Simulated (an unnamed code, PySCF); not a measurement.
**How the band gap of rock-salt MgS moves with the method**

No measured gap is used here.

| level (code) | value (eV) | cell (Å³/atom) |
|---|---|---|
| LDA (unnamed code) | 2.56 (indirect) | 17.61 |
| PBE (unnamed code) | 2.79 (indirect) | 17.61 |
| PBEsol-D3(BJ) (unnamed code) | 2.80 (indirect) | 16.76 |
| r²SCAN+rVV10 (unnamed code) | 3.45 (indirect) | 17.47 |
| dielectric-dependent PBE hybrid (unnamed code) | 4.06 (indirect) | 17.61 |
| Hartree–Fock (unnamed code) | 10.33 (indirect) | 17.61 |
| evGW@PBE (PySCF) | 5.08 ± 0.09 | 17.61 |
| G0W0@PBE0 (PySCF) | 5.12 ± 0.03 | 17.61 |

Computed values are for a static lattice.  The dielectric-dependent PBE hybrid took an exact-exchange fraction of 0.185 (1/ε∞ as computed). A ± on a computed value is a rough bar: the spread of its extrapolation, a floor set from checks against published values, or a statistical error. Values are at the measured cell; PBEsol-D3(BJ) at the level's own equilibrium cell; r²SCAN+rVV10 at the level's own equilibrium cell. Cutoffs and k meshes differ between the levels. The unnamed code's density-functional and Hartree–Fock values are scalar-relativistic unless marked +SOC, with PAW data made under PBE.

The unnamed code is a program for electronic structure.
